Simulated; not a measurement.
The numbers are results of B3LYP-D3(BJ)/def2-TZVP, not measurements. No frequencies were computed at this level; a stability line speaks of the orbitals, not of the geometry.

Input:
```yaml
crystal:
  periodic: [false, false, false]
  atoms:
    - { symbol: C, position_ang: [0.001065, -0.000165, 0.23656] }
    - { symbol: O, position_ang: [1.173712, -0.182075, 0.350892] }
    - { symbol: H, position_ang: [-0.723323, -0.823819, 0.117678] }
    - { symbol: H, position_ang: [-0.451452, 1.00606, 0.240694] }
basis:
  gaussian: { orbitals: def2-tzvp }
hamiltonian:
  xc: b3lyp
  dispersion: d3bj
relax:
  max_steps: 150
```

Output:

```
Functional definition: B3LYP
419 factors; their error is unknown
mean field evaluation 1: about -3113.9205 eV, gradient 4.3e1 eV
mean field evaluation 2: about -3106.6824 eV, gradient 7.6e1 eV
mean field evaluation 4: about -3117.1659 eV, gradient 2.4e0 eV
mean field evaluation 8: about -3117.1756 eV, gradient 7.3e-2 eV
mean field -3117.17560896 eV, -114.5540907316 hartree, gradient 3.2e-5 eV, S^2 0.000000; 0 other end points of the search recorded, 0 dependent functions left out
reference -3117.17579481 eV, -114.5540975616 hartree; 8, 8 occupied and 66, 66 virtual orbitals, 419 factors
relax step   1: F+E_penalty+E_count = -3117.22555209 eV  Δ(F+E_penalty+E_count) = +0.000e0 eV  max|allowed force component| = 5.463e-1 eV/Å  Δτ_max = 0.0000 Å  (26 SCF iters, accepted)
these checks for a lower state are left out or cut short: starts, cluster_reference, orbital_swaps, neighbouring_geometries, increment
419 factors; their error is unknown
mean field evaluation 16: about -3117.1809 eV, gradient 6.9e-1 eV
mean field -3117.17939790 eV, -114.5542299727 hartree, gradient 4.1e-6 eV, S^2 0.000000; 0 other end points of the search recorded, 0 dependent functions left out
reference -3117.17958393 eV, -114.5542368092 hartree; 8, 8 occupied and 66, 66 virtual orbitals, 419 factors
relax step   2: F+E_penalty+E_count = -3117.22933021 eV  Δ(F+E_penalty+E_count) = -3.778e-3 eV  max|allowed force component| = 1.748e-1 eV/Å  Δτ_max = 0.0075 Å  (31 SCF iters, accepted)
these checks for a lower state are left out or cut short: starts, cluster_reference, orbital_swaps, neighbouring_geometries, increment
419 factors; their error is unknown
mean field -3117.17993235 eV, -114.5542496134 hartree, gradient 4.1e-6 eV, S^2 0.000000; 0 other end points of the search recorded, 0 dependent functions left out
reference -3117.18011843 eV, -114.5542564519 hartree; 8, 8 occupied and 66, 66 virtual orbitals, 419 factors
relax step   3: F+E_penalty+E_count = -3117.22986354 eV  Δ(F+E_penalty+E_count) = -5.333e-4 eV  max|allowed force component| = 2.713e-2 eV/Å  Δτ_max = 0.0049 Å  (32 SCF iters, accepted)
these checks for a lower state are left out or cut short: starts, cluster_reference, orbital_swaps, neighbouring_geometries, increment
419 factors; their error is unknown
mean field evaluation 32: about -3117.1821 eV, gradient 3.2e-1 eV
mean field -3117.17994315 eV, -114.5542500105 hartree, gradient 4.1e-6 eV, S^2 0.000000; 0 other end points of the search recorded, 0 dependent functions left out
reference -3117.18012922 eV, -114.5542568484 hartree; 8, 8 occupied and 66, 66 virtual orbitals, 419 factors
relax step   4: F+E_penalty+E_count = -3117.22987505 eV  Δ(F+E_penalty+E_count) = -1.152e-5 eV  max|allowed force component| = 4.319e-3 eV/Å  Δτ_max = 0.0004 Å  (32 SCF iters, accepted)
419 factors; their error is unknown
mean field -3117.17994315 eV, -114.5542500105 hartree, gradient 4.1e-6 eV, S^2 0.000000; 1 other end points of the search recorded, 0 dependent functions left out
reference -3117.18012922 eV, -114.5542568484 hartree; 8, 8 occupied and 66, 66 virtual orbitals, 419 factors
Total energy: -3117.23006112 eV, -114.5560918119 hartree
Atom 0 at    -0.005727     0.000889     0.235897 Å, force    -0.004319     0.000670    -0.000421 eV/Å
Atom 1 at     1.173486    -0.182040     0.350870 Å, force    -0.000188     0.000029    -0.000018 eV/Å
Atom 2 at    -0.721542    -0.835998     0.117238 Å, force     0.002650     0.002322     0.000399 eV/Å
Atom 3 at    -0.446214     1.017150     0.241819 Å, force     0.001856    -0.003021     0.000040 eV/Å
Dipole moment:    -0.477173     0.074023    -0.046524 e Å
```

Cost: roughly 2.3 core-seconds.
